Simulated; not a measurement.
**Nudged elastic band run: C3H6OS**

The input (input.yaml):

```yaml
crystal:
  periodic: [false, false, false]
  atoms:
    - { symbol: O, position_ang: [-1.636475, 0.578485, -0.700802] }
    - { symbol: C, position_ang: [-0.319169, 0.849512, -0.311547] }
    - { symbol: C, position_ang: [0.552504, -0.394099, -0.547289] }
    - { symbol: C, position_ang: [0.572601, -0.893672, 0.910736] }
    - { symbol: S, position_ang: [-0.000663, 0.759538, 1.541613] }
    - { symbol: H, position_ang: [-2.203284, 1.304585, -0.395762] }
    - { symbol: H, position_ang: [0.045204, 1.791884, -0.736911] }
    - { symbol: H, position_ang: [1.553168, -0.106468, -0.881929] }
    - { symbol: H, position_ang: [0.116055, -1.081489, -1.278953] }
    - { symbol: H, position_ang: [1.547834, -1.190959, 1.30141] }
    - { symbol: H, position_ang: [-0.162174, -1.674316, 1.119834] }
basis:
  gaussian: { orbitals: "6-31G*" }
hamiltonian:
  xc: b3lyp
  dispersion: d4
neb:
  order_check: false
  images: 9
  f_tol: 0.2
  max_iterations: 24
  initial_path: idpp
  final_atoms:
    - { symbol: O, position_ang: [-1.55065635, 0.88239563, -0.98438888] }
    - { symbol: C, position_ang: [-0.3979152, 0.78313267, -0.21060865] }
    - { symbol: C, position_ang: [0.3969644, -0.48895015, -0.52349053] }
    - { symbol: C, position_ang: [0.72099785, -0.87960326, 0.93157988] }
    - { symbol: S, position_ang: [-0.5806875, 0.26171124, 1.60260773] }
    - { symbol: H, position_ang: [-1.96690057, 1.74358103, -0.82291863] }
    - { symbol: H, position_ang: [0.19741443, 1.70359222, -0.25232099] }
    - { symbol: H, position_ang: [1.2562284, -0.35175028, -1.1893287] }
    - { symbol: H, position_ang: [-0.28929557, -1.2084808, -0.97831563] }
    - { symbol: H, position_ang: [1.71857696, -0.57461326, 1.25687373] }
    - { symbol: H, position_ang: [0.56087415, -1.92801405, 1.19071067] }
```

Run as:

```bash
$ dft run input.yaml --threads 1 --pin off --max-ram 2048MiB --backend cpu --events-out ev --progress --plain --runs-dir out
```

Output, in part (warnings, iteration lines, the closing report on the highest movable image, with atoms numbered from 0):

```
NEB end point (image 0): max|allowed force component| = 5.494e-3 eV/Å (the criterion of neb.relax_end_points is 4.000e-2)
NEB end point (image 10): max|allowed force component| = 1.616e-2 eV/Å (the criterion of neb.relax_end_points is 4.000e-2)
NEB iter   1: max|band force component| = 6.824e-1 eV/Å  barrier→ = 0.0423 eV  barrier← = 0.0444 eV  Δτ_max = 0.0367 Å  (286 SCF iters)
NEB iter   2: max|band force component| = 2.609e-1 eV/Å  barrier→ = 0.0153 eV  barrier← = 0.0174 eV  CI = image 5  Δτ_max = 0.0125 Å  (262 SCF iters)
NEB iter   3: max|band force component| = 1.334e-1 eV/Å  barrier→ = 0.0108 eV  barrier← = 0.0129 eV  CI = image 5  Δτ_max = 0.0000 Å  (481 SCF iters)
Total energy: -16090.70085961 eV, -591.3223499220 hartree
Atom 0 at    -1.550660     0.799197    -0.917983 Å, force     0.022055    -0.003879     0.033301 eV/Å
Atom 1 at    -0.318087     0.844759    -0.258940 Å, force     0.008549     0.027411    -0.073034 eV/Å
Atom 2 at     0.479062    -0.447224    -0.512246 Å, force    -0.019241     0.003313    -0.022349 eV/Å
Atom 3 at     0.584094    -0.929793     0.951366 Å, force     0.083957    -0.133423    -0.051369 eV/Å
Atom 4 at    -0.335810     0.539603     1.597431 Å, force    -0.042701     0.052221     0.062802 eV/Å
Atom 5 at    -2.041170     1.610282    -0.710743 Å, force    -0.010102     0.000058    -0.011090 eV/Å
Atom 6 at     0.217886     1.774757    -0.483781 Å, force    -0.005476    -0.004263     0.014096 eV/Å
Atom 7 at     1.447815    -0.267894    -0.988658 Å, force     0.000380     0.005701     0.016258 eV/Å
Atom 8 at    -0.098937    -1.119958    -1.151788 Å, force    -0.006141    -0.003360     0.014361 eV/Å
Atom 9 at     1.604655    -0.985069     1.337742 Å, force    -0.015023     0.028250     0.011607 eV/Å
Atom 10 at     0.076753    -1.875657     1.158000 Å, force    -0.016259     0.027971     0.005419 eV/Å
Dipole moment:     0.176874     0.079693    -0.227448 e Å
```

It converged. The threshold of 0.2 eV/Å is loose, so the images may lie well off the minimum-energy path. Another band between the same ends (9 images) ends at a top of the same energy, where a vibrational analysis finds 1 clearly imaginary mode.

Final band (atoms are numbered from 1 in the order of the input):

| image | path coordinate (Å) | energy (eV) | dihedral O1–C2–C3–H8 (°) |
| --- | --- | --- | --- |
| 0 | 0.00 | 0.000 | 143 |
| 1 | 0.18 | 0.001 | 139 |
| 2 | 0.35 | 0.004 | 134 |
| 3 | 0.53 | 0.008 | 130 |
| 4 | 0.71 | 0.010 | 125 |
| 5 | 0.88 | 0.011 | 121 |
| 6 | 1.06 | 0.010 | 116 |
| 7 | 1.24 | 0.007 | 112 |
| 8 | 1.42 | 0.003 | 108 |
| 9 | 1.60 | -0.001 | 104 |
| 10 | 1.77 | -0.002 | 100 |

Time of the run: 2.2 min on 1 thread of Intel(R) Xeon(R) Platinum 8375C CPU @ 2.90GHz (Ice Lake), on a shared host, peak memory 0.22 GiB.
